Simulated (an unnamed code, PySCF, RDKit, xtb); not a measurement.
# C2S2: a search for the lowest isomer

Task: start from the formula C2S2, draw up candidate structures, narrow them down in stages, and characterise the one that lies lowest at 298.15 K.

The funnel: GFN2-xTB relaxations, single points with a density functional, relaxations at B3LYP-D4/def2-TZVP, harmonic vibrations, and a last energy at a higher level. All values are calculated.

7 further runs of the same task are left out: 7 set aside as unsound or not needed.

**1. Possible bonding patterns**

A program enumerates the bonding patterns with one Lewis structure each (two rings at most, one unusual centre or charged pair), with their diastereomers. O–O, O–halogen and N–halogen bonds and N–N–N chains are not drawn. That gives 3 candidates.

| label | SMILES | spin |
| --- | --- | --- |
| c470 | [C]=C1SS1 | singlet |
| c940 | [C]=C1SS1 | triplet |
| c976 | S=C=C=S | singlet |

Candidates are built by distance geometry, with a force field where one applies, in up to four conformers (letters a to d). 10 starts with atoms placed at random are added, to find patterns that the rules miss.

**2. Cheap relaxation of all starts**

All 13 starts are relaxed the same way. One of them, c852 (atoms placed at random), in full:

start.xyz reads:

```xyz
4
c852
C      1.412270    -0.097640    -0.849280
C     -0.532140    -0.440670     0.218230
S     -1.121140     1.146100     0.046970
S      0.925850    -0.231180     1.663820
```

On the command line:

```
$ xtb start.xyz --gfn 2 --opt
```

What it wrote (excerpt; [...] marks lines left out):

```text
* xtb version 6.7.1
[...]
          :  # basis functions                  28          :
[...]
          :  # electrons                        20          :
[...]
          :  Hamiltonian                  GFN2-xTB          :
[...]
          :  net charge                          0          :
          :  unpaired electrons                  0          :
[...]
   *** convergence criteria satisfied after 44 iterations ***
[...]
   *** GEOMETRY OPTIMIZATION CONVERGED AFTER 31 ITERATIONS ***
[...]
   *** convergence criteria satisfied after 3 iterations ***
[...]
         ::                     SUMMARY                     ::
         :::::::::::::::::::::::::::::::::::::::::::::::::::::
         :: total energy             -10.621527333660 Eh    ::
         :: gradient norm              0.000093194079 Eh/a0 ::
         :: HOMO-LUMO gap              0.550365460382 eV    ::
         ::.................................................::
         :: SCC energy               -10.711359000642 Eh    ::
         :: -> isotropic ES           -0.003777419593 Eh    ::
         :: -> anisotropic ES          0.001661778582 Eh    ::
         :: -> anisotropic XC          0.005586487276 Eh    ::
         :: -> dispersion             -0.003275551936 Eh    ::
         :: repulsion energy           0.089831666982 Eh    ::
         :: add. restraining           0.000000000000 Eh    ::
         :: total charge              -0.000000000000 e     ::
         :::::::::::::::::::::::::::::::::::::::::::::::::::::
[...]
        10        2.0000           -0.3949875             -10.7482 (HOMO)
        11        0.0000           -0.3747619             -10.1978 (LUMO)
[...]
     #   Z          covCN         q      C6AA      α(0)
     1   6 C        1.959    -0.118    34.356     9.466
     2   6 C        2.924     0.123    25.297     8.248
     3  16 S        1.017    -0.109   143.691    20.274
     4  16 S        1.979     0.104   136.890    19.692
[...]
     #   Z sym  total        # sym  WBO       # sym  WBO       # sym  WBO
 ---------------------------------------------------------------------------
     1   6 C    2.818 --     4 S    1.487     2 C    1.256
     2   6 C    3.915 --     3 S    1.805     1 C    1.256     4 S    0.854
     3  16 S    2.287 --     2 C    1.805     4 S    0.407
     4  16 S    2.748 --     1 C    1.487     2 C    0.854     3 S    0.407
 ---------------------------------------------------------------------------
[...]
molecular dipole:
                 x           y           z       tot (Debye)
 q only:        0.113      -0.354       0.262
   full:       -0.267      -0.310       0.339       1.351
molecular quadrupole (traceless):
[...]
          | TOTAL ENERGY              -10.621527333660 Eh   |
          | GRADIENT NORM               0.000093194079 Eh/α |
          | HOMO-LUMO GAP               0.550365460382 eV   |
           -------------------------------------------------
[...]
```

Hardware: 2 threads of AMD EPYC 9R45 (Zen 5), shared host.

**3. Distinct minima at GFN2-xTB**

13 of the 13 relaxations converged; 5 ended on a minimum already found. 8 distinct structures remain:

| label | start | SMILES after | spin | energy (kcal/mol) | note |
| --- | --- | --- | --- | --- | --- |
| c976a | drawn | S=C=C=S | singlet | 0.0 |  |
| c852 | random | [S-]C1=C=[S+]1 | singlet | 37.5 |  |
| c470a | drawn and random | [C]=C1SS1 | singlet | 56.3 |  |
| c433 | random | [C]12[C]3[S]1[S]23 ‡ | singlet | 65.7 |  |
| c270 | random | [C]1[S][C][S]1 ‡ | singlet | 65.8 |  |
| c940a | drawn | [C][C]1[S][S]1 ‡ | triplet | 79.9 |  |
| c882 | random | [C-]#[S+].[C-]#[S+] | singlet | 89.0 | fell apart |
| c071 | random | [C-]#[S+].[C-]#[S+] | singlet | 89.5 | fell apart |

‡ marks the bonded skeleton alone, with all bonds drawn single: no Lewis structure was assigned that passes a check against the bond lengths.

GFN2-xTB has no spin polarisation, so it can't rank spin states and is rough for open shells.

**4. Second filter: single points**

A choice of the minima (the low ones first, few conformers of a pattern, up to a cap) and the lowest that fell apart get a single point at r2SCAN-D4/def2-SVP on the tight-binding geometry, and one at HF/STO-3G for comparison. The lowest singlets are also tried as triplets at the same geometry (label ending in t). The first, c976a:

input.yaml reads:

```yaml
crystal:
  periodic: [false, false, false]
  atoms:
    - symbol: C
      position_ang: [-0.375739, 2.128137, 0.664706]
    - symbol: C
      position_ang: [0.634970, 2.416775, 1.348162]
    - symbol: S
      position_ang: [-1.655839, 1.769207, -0.202693]
    - symbol: S
      position_ang: [1.901009, 2.786406, 2.232048]
basis:
  gaussian:
    orbitals: def2-SVP
hamiltonian:
  xc: {name: r2SCAN}
  dispersion: d4
scf:
  lower_state_search: off
```

On the command line:

```
$ dft run input.yaml --threads 2 --pin off --max-ram 4350MiB --events-out events.jsonl --progress --plain --runs-dir runs
```

What it wrote (excerpt; [...] marks lines left out):

```text
Warning: RAYON_NUM_THREADS=2 ignored (pool sized by the plan → 2); use --threads N
Functional definition: r2SCAN
  name "r2SCAN"
[...]
726 factors; their error is unknown
[...]
mean field -23731.01745722 eV, -872.0988060913 hartree, gradient 7.7e-7 eV, S^2 0.000000; 0 other end points of the search recorded, 0 dependent functions left out
reference -23731.01746261 eV, -872.0988062895 hartree; 22, 22 occupied and 42, 42 virtual orbitals, 726 factors
Total energy: -23731.04280699 eV, -872.0997376784 hartree
Checks for a lower state left out: stability, starts, cluster_reference, orbital_swaps, neighbouring_geometries, increment
```

It took 2.5 s on 2 threads of AMD EPYC 9R45 (Zen 5), shared host.

Relative energies in kcal/mol, each column from its lowest structure that stays in one piece:

| label | SMILES | spin | GFN2-xTB | HF/STO-3G | r2SCAN-D4/def2-SVP |
| --- | --- | --- | --- | --- | --- |
| c976at | S=C=C=S | triplet | – | – | 0.0 |
| c976a | S=C=C=S | singlet | 0.0 | 0.0 | 18.2 |
| c852 | [S-]C1=C=[S+]1 | singlet | 37.5 | 31.5 | 51.1 |
| c852t | [S-]C1=C=[S+]1 | triplet | – | – | 57.4 |
| c882 | [C-]#[S+].[C-]#[S+] | singlet | 89.0 | 49.0 | 77.1 |
| c470a | [C]=C1SS1 | singlet | 56.3 | 37.0 | 91.1 |
| c433 | [C]12[C]3[S]1[S]23 ‡ | singlet | 65.7 | 78.4 | 102.9 |
| c470at | [C]=C1SS1 | triplet | – | – | 114.5 |

‡ marks the bonded skeleton alone, with all bonds drawn single: no Lewis structure was assigned that passes a check against the bond lengths.

**5. Third filter: density-functional geometries**

3 candidates are relaxed at B3LYP-D4/def2-TZVP (chosen among the lowest in one piece, with other spins of them). The first, c976at:

Edit input.yaml of step 4 so:

```diff
@@ -13,7 +13,10 @@
   gaussian:
-    orbitals: def2-SVP
+    orbitals: def2-TZVP
+magnetization:
+  spin_polarized: true
+  initial_magnetization: 2
+relax:
+  f_tol: 0.003
 hamiltonian:
-  xc: {name: r2SCAN}
+  xc: {name: B3LYP}
   dispersion: d4
-scf:
-  lower_state_search: off
```

On the command line:

```
$ dft run input.yaml --threads 2 --pin off --max-ram 4350MiB --events-out events.jsonl --progress --plain --runs-dir runs
```

What it wrote (excerpt; [...] marks lines left out):

```text
Warning: RAYON_NUM_THREADS=2 ignored (pool sized by the plan → 2); use --threads N
[...]
Functional definition: B3LYP
  name "B3LYP"
[...]
902 factors; their error is unknown
[...]
mean field -23745.04410184 eV, -872.6142757737 hartree, gradient 3.0e-5 eV, S^2 2.016156; 0 other end points of the search recorded, 0 dependent functions left out
[...]
reference -23745.04431512 eV, -872.6142836117 hartree; 23, 21 occupied and 113, 115 virtual orbitals, 902 factors
relax step   1: F+E_penalty+E_count = -23745.22222160 eV  Δ(F+E_penalty+E_count) = +0.000e0 eV  max|allowed force component| = 1.518e0 eV/Å  Δτ_max = 0.0000 Å  (34 SCF iters, accepted)
[...]
relax step   4: F+E_penalty+E_count = -23745.24529329 eV  Δ(F+E_penalty+E_count) = -1.380e-4 eV  max|allowed force component| = 2.050e-2 eV/Å  Δτ_max = 0.0019 Å  (37 SCF iters, accepted)
[...]
relax step   5: F+E_penalty+E_count = -23745.24538775 eV  Δ(F+E_penalty+E_count) = -9.446e-5 eV  max|allowed force component| = 5.209e-4 eV/Å  Δτ_max = 0.0052 Å  (36 SCF iters, accepted)
902 factors; their error is unknown
[...]
mean field -23745.06696590 eV, -872.6151160125 hartree, gradient 2.3e-5 eV, S^2 2.015815; 1 other end points of the search recorded, 0 dependent functions left out
[...]
reference -23745.06717891 eV, -872.6151238403 hartree; 23, 21 occupied and 113, 115 virtual orbitals, 902 factors
Total energy: -23745.24560075 eV, -872.6216807221 hartree
Atom 0 at    -0.385012     2.128885     0.660873 Å, force    -0.000069     0.000164     0.000062 eV/Å
Atom 1 at     0.637394     2.421241     1.360028 Å, force    -0.000224     0.000143     0.000429 eV/Å
Atom 2 at    -1.646801     1.768260    -0.201744 Å, force    -0.000228    -0.000257    -0.000434 eV/Å
Atom 3 at     1.898820     2.782139     2.223066 Å, force     0.000521    -0.000049    -0.000058 eV/Å
Dipole moment:    -0.000021     0.000014     0.000022 e Å
```

Run time: 7.2 s. Hardware: 2 threads of AMD EPYC 9R45 (Zen 5), shared host.

Energy change by step (eV): 0.0000, -0.0182, -0.0229, -0.0231, -0.0232.

After the run. Bond lengths: C1–C2 1.273 Å, C1–S3 1.570 Å, C2–S4 1.570 Å. Angles: C1–C2–S4 180.0°, C2–C1–S3 180.0°.

**6. The relaxed candidates**

| label | spin | r2SCAN-D4/def2-SVP (kcal/mol) | B3LYP-D4/def2-TZVP, relaxed (kcal/mol) | time |
| --- | --- | --- | --- | --- |
| c976at | triplet | 0.0 | 0.0 | 7.2 s |
| c976a | singlet | 18.2 | 14.8 | 11 s |
| c852 | singlet | 51.1 | 48.0 | 4.2 s |

c976at: Bond lengths: C1–C2 1.273 Å, C1–S3 1.570 Å, C2–S4 1.570 Å. Angles: C1–C2–S4 180.0°, C2–C1–S3 180.0°.

c976a: Bond lengths: C1–C2 1.276 Å, C1–S3 1.570 Å, C2–S4 1.570 Å. Angles: C1–C2–S4 180.0°, C2–C1–S3 180.0°.

c852: Bond lengths: C1–C2 1.411 Å, C2–S3 1.591 Å, C1–S4 1.748 Å, C2–S4 1.807 Å. Angles: C1–C2–S3 152.9°, C1–C2–S4 64.4°, S3–C2–S4 142.7°, C2–C1–S4 68.8°, C1–S4–C2 46.7°.

**7. Are they minima? Harmonic frequencies**

The lowest few in one piece go on as finalists. Harmonic vibrations at B3LYP-D4/def2-TZVP test each finalist and give the zero-point energy and the thermal terms. The first, c976at:

input.yaml reads:

```yaml
crystal:
  periodic: [false, false, false]
  atoms:
    - {symbol: C, position_ang: [0.000000, 0.000000, -0.636318]}
    - {symbol: C, position_ang: [0.000000, 0.000000, 0.636318]}
    - {symbol: S, position_ang: [0.000000, 0.000000, -2.206756]}
    - {symbol: S, position_ang: [0.000000, 0.000000, 2.206756]}
basis:
  gaussian:
    orbitals: def2-TZVP
total_charge: 0
magnetization:
  spin_polarized: true
  initial_magnetization: 2
hamiltonian:
  xc: {name: B3LYP}
  dispersion: d4
scf:
  lower_state_search: off
phonons: {}
```

On the command line:

```
$ dft run input.yaml --threads 2 --pin off --max-ram 4350MiB --events-out events.jsonl --progress --plain --runs-dir runs
```

What it wrote (excerpt; [...] marks lines left out):

```text
Warning: RAYON_NUM_THREADS=2 ignored (pool sized by the plan → 2); use --threads N
Functional definition: B3LYP
  name "B3LYP"
[...]
902 factors; their error is unknown
[...]
mean field -23745.06696601 eV, -872.6151160164 hartree, gradient 3.5e-6 eV, S^2 2.015815; 0 other end points of the search recorded, 0 dependent functions left out
[...]
reference -23745.06717901 eV, -872.6151238441 hartree; 23, 21 occupied and 113, 115 virtual orbitals, 902 factors
[...]
902 factors; their error is unknown
mean field -23745.06695171 eV, -872.6151154910 hartree, gradient 1.7e-6 eV, S^2 2.015815; 0 other end points of the search recorded, 0 dependent functions left out
[...]
reference -23745.06716472 eV, -872.6151233187 hartree; 23, 21 occupied and 113, 115 virtual orbitals, 902 factors
[...]
902 factors; their error is unknown
[...]
902 factors; their error is unknown
mean field -23745.06690645 eV, -872.6151138276 hartree, gradient 1.5e-6 eV, S^2 2.015832; 0 other end points of the search recorded, 0 dependent functions left out
[...]
reference -23745.06711950 eV, -872.6151216571 hartree; 23, 21 occupied and 113, 115 virtual orbitals, 902 factors
Total energy: -23745.24560086 eV, -872.6216807259 hartree
Atom 0 at     0.000000     0.000000    -0.636318 Å, force     0.000000    -0.000000    -0.000089 eV/Å
Atom 1 at     0.000000     0.000000     0.636318 Å, force    -0.000000     0.000000     0.000089 eV/Å
Atom 2 at     0.000000     0.000000    -2.206756 Å, force    -0.000000     0.000000    -0.000415 eV/Å
Atom 3 at     0.000000     0.000000     2.206756 Å, force    -0.000000    -0.000000     0.000415 eV/Å
Dipole moment:    -0.000000    -0.000000    -0.000000 e Å
Vibrations: 179.35 179.35 435.51 435.51 556.67 1193.84 1970.34 cm⁻¹, zero-point energy 0.306897 eV
Checks for a lower state left out: stability, starts, cluster_reference, orbital_swaps, neighbouring_geometries, increment
```

It took 10 s on 2 threads of AMD EPYC 9R45 (Zen 5), shared host.

**8. Thermal terms of the finalists**

At 298.15 K and 1 atm, ideal gas, rigid rotor and harmonic oscillator:

| label | SMILES | spin | point group | lowest mode (cm⁻¹) | zero-point (kcal/mol) | G − E (kcal/mol) |
| --- | --- | --- | --- | --- | --- | --- |
| c976at | S=C=C=S | triplet | D∞h | 179 | 7.1 | -9.2 |
| c976a | S=C=C=S | singlet | D∞h | 172 | 7.1 | -8.6 |
| c852 | [S][C]1[C][S]1 ‡ | singlet | Cs | 312 | 5.9 | -11.4 |

‡ marks the bonded skeleton alone, with all bonds drawn single: no Lewis structure was assigned that passes a check against the bond lengths.

**9. Last filter: a higher level**

Each finalist gets a single point at CCSD(T)/def2-TZVPP.

c976at, CCSD(T)/def2-TZVPP:

Edit input.yaml of step 7 so:

```diff
@@ -9,4 +9,3 @@
   gaussian:
-    orbitals: def2-TZVP
-total_charge: 0
+    orbitals: def2-TZVPP
 magnetization:
@@ -14,7 +13,6 @@
   initial_magnetization: 2
-hamiltonian:
-  xc: {name: B3LYP}
-  dispersion: d4
+correlation:
+  method: ccsd_t
+  frozen_orbitals: {S: 5, C: 1}
 scf:
-  lower_state_search: off
-phonons: {}
+  omitted_lower_state_checks: [cluster_reference]
```

On the command line:

```
$ dft run input.yaml --threads 2 --pin off --max-ram 4350MiB --events-out events.jsonl --progress --plain --runs-dir runs
```

What it wrote (excerpt; [...] marks lines left out):

```text
Warning: RAYON_NUM_THREADS=2 ignored (pool sized by the plan → 2); use --threads N
Functional definition: HF
  name "HF"
[...]
876 factors; integrals over basis functions are off by at most 1.2e-3 eV
[...]
mean field -23695.13459869 eV, -870.7801353627 hartree, gradient 7.6e-6 eV, S^2 2.146206; 2 other end points of the search recorded, 0 dependent functions left out
12 core orbitals not correlated: weight in the atoms' cores, before any rotation towards them, 1.000 or more for the frozen orbitals, at most 0.000 for the correlated occupied ones
reference -23695.13459869 eV, -870.7801353627 hartree; 11, 9 occupied and 123, 125 virtual orbitals, 876 factors
second order -16.42056163 eV of doubles, -0.00000000 eV of singles
cycle   1  -16.43182129 eV  change   -1.1e-2 eV  update   1.3e-1
[...]
cycle  11  -17.14213326 eV  change   -3.3e-6 eV  update   8.5e-6
perturbative correction -1.11337092 eV, -0.0409156266 hartree
Total energy: -23713.39010287 eV, -871.4510127673 hartree
Checks for a lower state left out: cluster_reference
```

Wall time 7.5 s (2 threads of AMD EPYC 9R45 (Zen 5), shared host); peak memory 1.1 GiB.

**10. c976a at CCSD(T)/def2-TZVPP**

input.yaml reads:

```yaml
basis:
  gaussian:
    orbitals: def2-TZVPP
crystal:
  periodic: [false, false, false]
  atoms:
    - {symbol: C, position_ang: [0.000000, 0.000000, -0.637980]}
    - {symbol: C, position_ang: [0.000000, 0.000000, 0.637980]}
    - {symbol: S, position_ang: [0.000000, 0.000000, -2.208367]}
    - {symbol: S, position_ang: [0.000000, 0.000000, 2.208367]}
correlation:
  method: ccsd_t
  frozen_orbitals: {S: 5, C: 1}
```

On the command line:

```
$ dft run input.yaml --threads 2 --pin off --max-ram 4350MiB --events-out events.jsonl --progress --plain --runs-dir runs
```

What it wrote (excerpt; [...] marks lines left out):

```text
Warning: RAYON_NUM_THREADS=2 ignored (pool sized by the plan → 2); use --threads N
Functional definition: HF
  name "HF"
[...]
876 factors; integrals over basis functions are off by at most 1.2e-3 eV
[...]
mean field -23694.04169828 eV, -870.7399720134 hartree, gradient 1.4e-6 eV, S^2 0.000000; 2 other end points of the search recorded, 0 dependent functions left out; unrestricted orbitals would lower it
12 core orbitals not correlated: weight in the atoms' cores, before any rotation towards them, 1.000 or more for the frozen orbitals, at most 0.000 for the correlated occupied ones
reference -23694.04169828 eV, -870.7399720134 hartree; 10, 10 occupied and 124, 124 virtual orbitals, 876 factors
second order -17.21864755 eV of doubles, -0.00000000 eV of singles
cycle   1  -17.02007732 eV  change    2.0e-1 eV  update   1.4e-1
[...]
cycle  11  -17.79254815 eV  change   -1.4e-6 eV  update   8.2e-6
perturbative correction -1.19614637 eV, -0.0439575683 hartree
Total energy: -23713.03039280 eV, -871.4377936661 hartree
```

It took 3.3 s on 2 threads of AMD EPYC 9R45 (Zen 5), shared host; peak memory 0.56 GiB.

For c976a, c852 the log finds that unrestricted Hartree-Fock orbitals lie lower, a sign to watch the closed-shell reference there.

**11. Free energies and the winner**

Energies in kcal/mol from c976at; G adds the thermal terms to the CCSD(T)/def2-TZVPP energy. The columns left of the relaxed level are at the tight-binding geometries.

| label | SMILES | spin | r2SCAN-D4/def2-SVP | B3LYP-D4/def2-TZVP | HF/def2-TZVPP | MP2/def2-TZVPP | CCSD(T)/def2-TZVPP | G | share at equilibrium | T1 |
| --- | --- | --- | --- | --- | --- | --- | --- | --- | --- | --- |
| c976at | S=C=C=S | triplet | 0.0 | 0.0 | 0.0 | 0.0 | 0.0 | 0.0 | 100.0 % | 0.025 |
| c976a | S=C=C=S | singlet | 18.2 | 14.8 | 25.2 | 6.8 | 8.3 | 8.9 | < 0.1 % | 0.019 |
| c852 | [S][C]1[C][S]1 ‡ | singlet | 51.1 | 48.0 | 56.1 | 35.1 | 36.9 | 34.7 | < 0.1 % | 0.023 |

‡ marks the bonded skeleton alone, with all bonds drawn single: no Lewis structure was assigned that passes a check against the bond lengths.

Lowest found: c976at, `S=C=C=S`, a triplet of point group D∞h. Bond lengths: C1–C2 1.273 Å, C1–S3 1.570 Å, C2–S4 1.570 Å. Angles: C1–C2–S4 180.0°, C2–C1–S3 180.0°.

```xyz
4

C     0.0000    0.0000   -0.6363
C     0.0000    0.0000    0.6363
S     0.0000    0.0000   -2.2068
S     0.0000    0.0000    2.2068
```

**12. Density, orbitals and dipole (PBE0/def2-TZVPD)**

input.yaml reads:

```yaml
crystal:
  periodic: [false, false, false]
  atoms:
    - {symbol: C, position_ang: [0.000000, 0.000000, -0.636318]}
    - {symbol: C, position_ang: [0.000000, 0.000000, 0.636318]}
    - {symbol: S, position_ang: [0.000000, 0.000000, -2.206756]}
    - {symbol: S, position_ang: [0.000000, 0.000000, 2.206756]}
basis:
  gaussian:
    orbitals: def2-TZVPD
hamiltonian:
  xc: {name: PBE0}
magnetization:
  spin_polarized: true
  initial_magnetization: 2
output:
  forces: true
  orbitals: {seedname: orbitals}
```

On the command line:

```
$ dft run input.yaml --threads 2 --pin off --max-ram 4350MiB --events-out events.jsonl --progress --plain --runs-dir runs
```

What it wrote (excerpt; [...] marks lines left out):

```text
Warning: RAYON_NUM_THREADS=2 ignored (pool sized by the plan → 2); use --threads N
Functional definition: PBE0
  name "PBE0"
[...]
978 factors; their error is unknown
[...]
mean field -23734.00512616 eV, -872.2086009001 hartree, gradient 1.7e-5 eV, S^2 2.022055; 0 other end points of the search recorded, 0 dependent functions left out
[...]
reference -23734.00517618 eV, -872.2086027381 hartree; 23, 21 occupied and 143, 145 virtual orbitals, 978 factors
Total energy: -23734.00517618 eV, -872.2086027381 hartree
Atom 0 at     0.000000     0.000000    -0.636318 Å, force    -0.000000     0.000000    -0.343574 eV/Å
Atom 1 at     0.000000     0.000000     0.636318 Å, force     0.000000     0.000000     0.343574 eV/Å
Atom 2 at     0.000000     0.000000    -2.206756 Å, force     0.000000    -0.000000     0.294642 eV/Å
Atom 3 at     0.000000     0.000000     2.206756 Å, force    -0.000000    -0.000000    -0.294642 eV/Å
Dipole moment:     0.000000     0.000000     0.000000 e Å
```

Wall time 2 s (2 threads of AMD EPYC 9R45 (Zen 5), shared host); peak memory 0.45 GiB.

[end of part 1 of 2]
